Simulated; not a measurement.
## Molecular dynamics of CH4NSi

Input:

```yaml
crystal:
  periodic: [false, false, false]
  atoms:
    - { symbol: C, position_ang: [-0.630369, 0.015875, -0.723893] }
    - { symbol: "N", position_ang: [-1.111328, -0.373766, 0.547674] }
    - { symbol: Si, position_ang: [0.585504, 0.079199, 0.702122] }
    - { symbol: H, position_ang: [-0.184179, -0.764085, -1.379852] }
    - { symbol: H, position_ang: [-1.214319, 0.748075, -1.303357] }
    - { symbol: H, position_ang: [1.675496, -0.916337, 0.54539] }
    - { symbol: H, position_ang: [0.879195, 1.21104, 1.611915] }
magnetization:
  spin_polarized: true
  initial_magnetization: 1
basis:
  gaussian: { orbitals: def2-SVP }
hamiltonian:
  xc: pbe0
  dispersion: d4
md:
  timestep: 0.5
  n_steps: 150
  ensemble: nve
  temperature: 200.0
  initial_velocities: maxwell_boltzmann
  seed: 655520
```

Command:

```bash
$ dft run input.yaml --threads 1 --pin off --max-ram 2048MiB --backend cpu --events-out ev --progress --plain --runs-dir out
```

It starts from a relaxed structure.

Output, in part (one step line in 2, the closing report, with atoms numbered from 0):

```
md step     0: t =     0.00 fs  T =   200.0 K  F+E_penalty+E_count = -10455.93918743 eV  E_kin = 0.129260 eV  conserved = -10455.80992743 eV  (43 SCF iters)
md step     2: t =     1.00 fs  T =   188.9 K  F+E_penalty+E_count = -10455.93197756 eV  E_kin = 0.122114 eV  conserved = -10455.80986318 eV  (33 SCF iters)
md step     4: t =     2.00 fs  T =   161.0 K  F+E_penalty+E_count = -10455.91380790 eV  E_kin = 0.104077 eV  conserved = -10455.80973124 eV  (33 SCF iters)
md step     6: t =     3.00 fs  T =   128.5 K  F+E_penalty+E_count = -10455.89268232 eV  E_kin = 0.083066 eV  conserved = -10455.80961623 eV  (33 SCF iters)
md step     8: t =     4.00 fs  T =   102.4 K  F+E_penalty+E_count = -10455.87572747 eV  E_kin = 0.066156 eV  conserved = -10455.80957106 eV  (32 SCF iters)
md step    10: t =     5.00 fs  T =    87.1 K  F+E_penalty+E_count = -10455.86588311 eV  E_kin = 0.056290 eV  conserved = -10455.80959327 eV  (32 SCF iters)
md step    12: t =     6.00 fs  T =    80.8 K  F+E_penalty+E_count = -10455.86188383 eV  E_kin = 0.052232 eV  conserved = -10455.80965141 eV  (32 SCF iters)
md step    14: t =     7.00 fs  T =    78.1 K  F+E_penalty+E_count = -10455.86018018 eV  E_kin = 0.050469 eV  conserved = -10455.80971074 eV  (31 SCF iters)
md step    16: t =     8.00 fs  T =    73.4 K  F+E_penalty+E_count = -10455.85720777 eV  E_kin = 0.047470 eV  conserved = -10455.80973731 eV  (31 SCF iters)
md step    18: t =     9.00 fs  T =    64.8 K  F+E_penalty+E_count = -10455.85158805 eV  E_kin = 0.041884 eV  conserved = -10455.80970394 eV  (32 SCF iters)
md step    20: t =    10.00 fs  T =    55.6 K  F+E_penalty+E_count = -10455.84555708 eV  E_kin = 0.035931 eV  conserved = -10455.80962621 eV  (33 SCF iters)
md step    22: t =    11.00 fs  T =    53.0 K  F+E_penalty+E_count = -10455.84382021 eV  E_kin = 0.034248 eV  conserved = -10455.80957212 eV  (32 SCF iters)
md step    24: t =    12.00 fs  T =    61.8 K  F+E_penalty+E_count = -10455.84954401 eV  E_kin = 0.039942 eV  conserved = -10455.80960183 eV  (31 SCF iters)
md step    26: t =    13.00 fs  T =    79.3 K  F+E_penalty+E_count = -10455.86095058 eV  E_kin = 0.051252 eV  conserved = -10455.80969850 eV  (45 SCF iters)
md step    28: t =    14.00 fs  T =    96.6 K  F+E_penalty+E_count = -10455.87224051 eV  E_kin = 0.062451 eV  conserved = -10455.80978915 eV  (33 SCF iters)
md step    30: t =    15.00 fs  T =   105.2 K  F+E_penalty+E_count = -10455.87780632 eV  E_kin = 0.067990 eV  conserved = -10455.80981609 eV  (33 SCF iters)
md step    32: t =    16.00 fs  T =   102.1 K  F+E_penalty+E_count = -10455.87578120 eV  E_kin = 0.066011 eV  conserved = -10455.80976972 eV  (34 SCF iters)
md step    34: t =    17.00 fs  T =    91.5 K  F+E_penalty+E_count = -10455.86882003 eV  E_kin = 0.059141 eV  conserved = -10455.80967874 eV  (33 SCF iters)
md step    36: t =    18.00 fs  T =    81.7 K  F+E_penalty+E_count = -10455.86236532 eV  E_kin = 0.052771 eV  conserved = -10455.80959423 eV  (33 SCF iters)
md step    38: t =    19.00 fs  T =    80.4 K  F+E_penalty+E_count = -10455.86152739 eV  E_kin = 0.051964 eV  conserved = -10455.80956387 eV  (33 SCF iters)
md step    40: t =    20.00 fs  T =    90.5 K  F+E_penalty+E_count = -10455.86810278 eV  E_kin = 0.058493 eV  conserved = -10455.80961005 eV  (33 SCF iters)
md step    42: t =    21.00 fs  T =   107.5 K  F+E_penalty+E_count = -10455.87919555 eV  E_kin = 0.069481 eV  conserved = -10455.80971487 eV  (32 SCF iters)
md step    44: t =    22.00 fs  T =   121.6 K  F+E_penalty+E_count = -10455.88841382 eV  E_kin = 0.078597 eV  conserved = -10455.80981694 eV  (33 SCF iters)
md step    46: t =    23.00 fs  T =   123.6 K  F+E_penalty+E_count = -10455.88969134 eV  E_kin = 0.079853 eV  conserved = -10455.80983868 eV  (33 SCF iters)
md step    48: t =    24.00 fs  T =   111.7 K  F+E_penalty+E_count = -10455.88195999 eV  E_kin = 0.072214 eV  conserved = -10455.80974593 eV  (33 SCF iters)
md step    50: t =    25.00 fs  T =    94.8 K  F+E_penalty+E_count = -10455.87090426 eV  E_kin = 0.061300 eV  conserved = -10455.80960428 eV  (33 SCF iters)
md step    52: t =    26.00 fs  T =    85.7 K  F+E_penalty+E_count = -10455.86493071 eV  E_kin = 0.055394 eV  conserved = -10455.80953710 eV  (33 SCF iters)
md step    54: t =    27.00 fs  T =    90.4 K  F+E_penalty+E_count = -10455.86803092 eV  E_kin = 0.058432 eV  conserved = -10455.80959862 eV  (51 SCF iters)
md step    56: t =    28.00 fs  T =   103.6 K  F+E_penalty+E_count = -10455.87667540 eV  E_kin = 0.066959 eV  conserved = -10455.80971642 eV  (32 SCF iters)
md step    58: t =    29.00 fs  T =   114.7 K  F+E_penalty+E_count = -10455.88388735 eV  E_kin = 0.074106 eV  conserved = -10455.80978179 eV  (33 SCF iters)
md step    60: t =    30.00 fs  T =   117.3 K  F+E_penalty+E_count = -10455.88555220 eV  E_kin = 0.075793 eV  conserved = -10455.80975909 eV  (33 SCF iters)
md step    62: t =    31.00 fs  T =   113.0 K  F+E_penalty+E_count = -10455.88273038 eV  E_kin = 0.073039 eV  conserved = -10455.80969183 eV  (33 SCF iters)
md step    64: t =    32.00 fs  T =   107.8 K  F+E_penalty+E_count = -10455.87932741 eV  E_kin = 0.069690 eV  conserved = -10455.80963784 eV  (34 SCF iters)
md step    66: t =    33.00 fs  T =   106.8 K  F+E_penalty+E_count = -10455.87862461 eV  E_kin = 0.069000 eV  conserved = -10455.80962451 eV  (32 SCF iters)
md step    68: t =    34.00 fs  T =   111.2 K  F+E_penalty+E_count = -10455.88152036 eV  E_kin = 0.071873 eV  conserved = -10455.80964704 eV  (33 SCF iters)
md step    70: t =    35.00 fs  T =   119.1 K  F+E_penalty+E_count = -10455.88665519 eV  E_kin = 0.076961 eV  conserved = -10455.80969439 eV  (31 SCF iters)
md step    72: t =    36.00 fs  T =   125.8 K  F+E_penalty+E_count = -10455.89105934 eV  E_kin = 0.081300 eV  conserved = -10455.80975914 eV  (32 SCF iters)
md step    74: t =    37.00 fs  T =   125.3 K  F+E_penalty+E_count = -10455.89080953 eV  E_kin = 0.080995 eV  conserved = -10455.80981450 eV  (30 SCF iters)
md step    76: t =    38.00 fs  T =   112.9 K  F+E_penalty+E_count = -10455.88279108 eV  E_kin = 0.072983 eV  conserved = -10455.80980803 eV  (31 SCF iters)
md step    78: t =    39.00 fs  T =    89.9 K  F+E_penalty+E_count = -10455.86778480 eV  E_kin = 0.058076 eV  conserved = -10455.80970913 eV  (31 SCF iters)
md step    80: t =    40.00 fs  T =    65.6 K  F+E_penalty+E_count = -10455.85194297 eV  E_kin = 0.042370 eV  conserved = -10455.80957331 eV  (30 SCF iters)
md step    82: t =    41.00 fs  T =    52.4 K  F+E_penalty+E_count = -10455.84338146 eV  E_kin = 0.033871 eV  conserved = -10455.80951080 eV  (31 SCF iters)
md step    84: t =    42.00 fs  T =    56.1 K  F+E_penalty+E_count = -10455.84581447 eV  E_kin = 0.036242 eV  conserved = -10455.80957261 eV  (32 SCF iters)
md step    86: t =    43.00 fs  T =    71.0 K  F+E_penalty+E_count = -10455.85559580 eV  E_kin = 0.045898 eV  conserved = -10455.80969741 eV  (46 SCF iters)
md step    88: t =    44.00 fs  T =    85.7 K  F+E_penalty+E_count = -10455.86516717 eV  E_kin = 0.055383 eV  conserved = -10455.80978402 eV  (32 SCF iters)
md step    90: t =    45.00 fs  T =    91.7 K  F+E_penalty+E_count = -10455.86902836 eV  E_kin = 0.059247 eV  conserved = -10455.80978178 eV  (32 SCF iters)
md step    92: t =    46.00 fs  T =    88.6 K  F+E_penalty+E_count = -10455.86696450 eV  E_kin = 0.057253 eV  conserved = -10455.80971140 eV  (33 SCF iters)
md step    94: t =    47.00 fs  T =    82.6 K  F+E_penalty+E_count = -10455.86302670 eV  E_kin = 0.053396 eV  conserved = -10455.80963115 eV  (33 SCF iters)
md step    96: t =    48.00 fs  T =    81.1 K  F+E_penalty+E_count = -10455.86199849 eV  E_kin = 0.052402 eV  conserved = -10455.80959602 eV  (32 SCF iters)
md step    98: t =    49.00 fs  T =    87.3 K  F+E_penalty+E_count = -10455.86604769 eV  E_kin = 0.056425 eV  conserved = -10455.80962251 eV  (32 SCF iters)
md step   100: t =    50.00 fs  T =    98.9 K  F+E_penalty+E_count = -10455.87363546 eV  E_kin = 0.063948 eV  conserved = -10455.80968737 eV  (33 SCF iters)
md step   102: t =    51.00 fs  T =   110.0 K  F+E_penalty+E_count = -10455.88086746 eV  E_kin = 0.071117 eV  conserved = -10455.80975041 eV  (30 SCF iters)
md step   104: t =    52.00 fs  T =   114.8 K  F+E_penalty+E_count = -10455.88398180 eV  E_kin = 0.074207 eV  conserved = -10455.80977451 eV  (32 SCF iters)
md step   106: t =    53.00 fs  T =   111.4 K  F+E_penalty+E_count = -10455.88174800 eV  E_kin = 0.072013 eV  conserved = -10455.80973465 eV  (31 SCF iters)
md step   108: t =    54.00 fs  T =   104.0 K  F+E_penalty+E_count = -10455.87685413 eV  E_kin = 0.067210 eV  conserved = -10455.80964397 eV  (33 SCF iters)
md step   110: t =    55.00 fs  T =   101.0 K  F+E_penalty+E_count = -10455.87487180 eV  E_kin = 0.065303 eV  conserved = -10455.80956856 eV  (31 SCF iters)
md step   112: t =    56.00 fs  T =   109.4 K  F+E_penalty+E_count = -10455.88027127 eV  E_kin = 0.070691 eV  conserved = -10455.80957986 eV  (32 SCF iters)
md step   114: t =    57.00 fs  T =   127.9 K  F+E_penalty+E_count = -10455.89232779 eV  E_kin = 0.082650 eV  conserved = -10455.80967793 eV  (31 SCF iters)
md step   116: t =    58.00 fs  T =   147.5 K  F+E_penalty+E_count = -10455.90512858 eV  E_kin = 0.095339 eV  conserved = -10455.80978986 eV  (32 SCF iters)
md step   118: t =    59.00 fs  T =   157.7 K  F+E_penalty+E_count = -10455.91177872 eV  E_kin = 0.101935 eV  conserved = -10455.80984342 eV  (33 SCF iters)
md step   120: t =    60.00 fs  T =   153.2 K  F+E_penalty+E_count = -10455.90879735 eV  E_kin = 0.098983 eV  conserved = -10455.80981466 eV  (32 SCF iters)
md step   122: t =    61.00 fs  T =   136.2 K  F+E_penalty+E_count = -10455.89777339 eV  E_kin = 0.088048 eV  conserved = -10455.80972516 eV  (32 SCF iters)
md step   124: t =    62.00 fs  T =   115.3 K  F+E_penalty+E_count = -10455.88416314 eV  E_kin = 0.074540 eV  conserved = -10455.80962269 eV  (30 SCF iters)
md step   126: t =    63.00 fs  T =   100.1 K  F+E_penalty+E_count = -10455.87425059 eV  E_kin = 0.064688 eV  conserved = -10455.80956300 eV  (33 SCF iters)
md step   128: t =    64.00 fs  T =    96.1 K  F+E_penalty+E_count = -10455.87168312 eV  E_kin = 0.062102 eV  conserved = -10455.80958118 eV  (34 SCF iters)
md step   130: t =    65.00 fs  T =   101.6 K  F+E_penalty+E_count = -10455.87532201 eV  E_kin = 0.065652 eV  conserved = -10455.80966982 eV  (32 SCF iters)
md step   132: t =    66.00 fs  T =   108.3 K  F+E_penalty+E_count = -10455.87979850 eV  E_kin = 0.070026 eV  conserved = -10455.80977288 eV  (33 SCF iters)
md step   134: t =    67.00 fs  T =   107.1 K  F+E_penalty+E_count = -10455.87903059 eV  E_kin = 0.069219 eV  conserved = -10455.80981116 eV  (34 SCF iters)
md step   136: t =    68.00 fs  T =    94.8 K  F+E_penalty+E_count = -10455.87102647 eV  E_kin = 0.061286 eV  conserved = -10455.80974006 eV  (34 SCF iters)
md step   138: t =    69.00 fs  T =    78.4 K  F+E_penalty+E_count = -10455.86025804 eV  E_kin = 0.050646 eV  conserved = -10455.80961207 eV  (34 SCF iters)
md step   140: t =    70.00 fs  T =    69.3 K  F+E_penalty+E_count = -10455.85434284 eV  E_kin = 0.044795 eV  conserved = -10455.80954832 eV  (33 SCF iters)
md step   142: t =    71.00 fs  T =    73.3 K  F+E_penalty+E_count = -10455.85701367 eV  E_kin = 0.047402 eV  conserved = -10455.80961164 eV  (33 SCF iters)
md step   144: t =    72.00 fs  T =    84.8 K  F+E_penalty+E_count = -10455.86456831 eV  E_kin = 0.054835 eV  conserved = -10455.80973326 eV  (33 SCF iters)
md step   146: t =    73.00 fs  T =    92.8 K  F+E_penalty+E_count = -10455.86978378 eV  E_kin = 0.059986 eV  conserved = -10455.80979793 eV  (34 SCF iters)
md step   148: t =    74.00 fs  T =    91.0 K  F+E_penalty+E_count = -10455.86858354 eV  E_kin = 0.058818 eV  conserved = -10455.80976522 eV  (35 SCF iters)
md step   150: t =    75.00 fs  T =    81.9 K  F+E_penalty+E_count = -10455.86262186 eV  E_kin = 0.052941 eV  conserved = -10455.80968131 eV  (49 SCF iters)
Total energy: -10455.86264392 eV, -384.2458649257 hartree
Atom 0 at    -0.603950     0.023475    -0.725008 Å, force    -0.088279    -0.205915     0.452500 eV/Å
Atom 1 at    -1.155897    -0.385619     0.553851 Å, force     0.938057    -0.172383    -0.182591 eV/Å
Atom 2 at     0.599179     0.074902     0.700479 Å, force    -0.424488    -0.075773    -0.441907 eV/Å
Atom 3 at    -0.279173    -0.777698    -1.437586 Å, force    -0.246251     0.262146     0.264934 eV/Å
Atom 4 at    -1.209797     0.813603    -1.188333 Å, force     0.170070     0.017939    -0.357435 eV/Å
Atom 5 at     1.764473    -0.878627     0.599344 Å, force    -0.469307     0.188975     0.093550 eV/Å
Atom 6 at     0.804191     1.315283     1.473881 Å, force     0.120198    -0.014988     0.170949 eV/Å
Dipole moment:     0.401414     0.050966    -0.172199 e Å
```

All steps were run. The conserved energy stayed within 0.059 meV per atom of its start (net change 0.035 meV per atom), so the integration is sound. The temperature averaged 0.49 of the 200 K drawn at the start: a run that starts near a minimum puts about half its kinetic energy into the potential. A run of 0.075 ps of so small a system gives no equilibrium averages.

The same pairs are bonded in the first frame and the last. Pairs count as bonded within 1.25 times the sum of covalent radii (0.12 Å more for H–H).

Last frame:

```xyz
7
Properties=species:S:1:pos:R:3
C -0.604 0.024 -0.725
N -1.156 -0.386 0.554
Si 0.599 0.075 0.701
H -0.279 -0.778 -1.438
H -1.210 0.814 -1.188
H 1.764 -0.879 0.599
H 0.804 1.315 1.474
```

Run time: 17 min on 1 thread of AMD EPYC (Zen 3) (shared host), peak memory 0.16 GiB.
